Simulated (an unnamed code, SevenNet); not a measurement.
For CdGa2Te4 (I-4, No. 82), the machine-learned potential SevenNet-0 (trained on PBE and PBE+U data) gives:

| Quantity | Value |
|---|---|
| equilibrium lattice constant a | 6.261 Å |
| c axis length | 11.982 Å |

Task: What does PBEsol in the unnamed code (PAW) give for the same quantities?

Result: 
- lattice constant a: 6.105 Å (falls by 2.5 %)
- lattice parameter c: 11.784 Å (falls by 1.7 %)

Changes are worked out from the printed values.

Unless a cell is named, each level is at its own relaxed cell (SevenNet-0 33.55, PBEsol 31.37 Å³/atom).

The unnamed code's density-functional and Hartree–Fock values are scalar-relativistic unless marked +SOC, with PAW data made under PBE.

The unnamed code is a quantum-chemistry and plane-wave program.
